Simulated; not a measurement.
Ideal-gas functions of `[OH][AlH][Cl]` at 600 K and 1 bar, from a frequency run at PBE0-D4/def2-TZVP.

Molar mass 80.45 g/mol, point group Cs (symmetry number 1), electronic degeneracy 1, moments of inertia 20.377, 137.097, 157.474 u Å². Harmonic wavenumbers (cm⁻¹, unscaled): 200, 379, 488, 506, 605, 684, 884, 2014, 3960.

Use S(trans) = R[1.5 ln M + 2.5 ln T − 1.1517]; rotational temperatures θ = 24.2544 K / I; S(rot) = R[ln(√π/σ · √(T³/θAθBθC)) + 1.5]; for each mode x = 1.438777 ν̃/T, S = R[x/(eˣ − 1) − ln(1 − e⁻ˣ)] and H = RT x/(eˣ − 1); 1 cm⁻¹ = 0.0119627 kJ/mol; R = 8.31446 J/(mol·K).

Task: By hand: the entropy, in J/(mol·K).

Result: Translation 178.1. Rotation: θ = 1.1903, 0.1769, 0.154 K, giving 111.3. Vibration, mode by mode: 14.50, 9.39, 7.47, 7.20, 5.91, 5.07, 3.47, 0.39, 0.01, in all 53.4. Electronic 0.0. Sum 342.8 J/(mol·K).

Task: By hand: H − E and G − E in kJ/mol, counted from the electronic energy.

Result: Zero-point energy ½ × 9720 × 0.0119627 = 58.1; thermal vibration 18.0; translation, rotation and pV give 4 RT = 20.0. H − E = 96.1 kJ/mol, and G − E = 96.1 − 600 × 342.8/1000 = -109.6 kJ/mol.

Vibration gives 16 % of the entropy. The sum counts one conformer and one mirror image; others add a mixing term.

Wall times of runs on this molecule (5 atoms): PBE0-D4/def2-TZVP relaxation, 6.5 s; PBE0-D4/def2-TZVP vibrational analysis, 18 s. They ran on 2 threads (processor not recorded). The program was a development build.
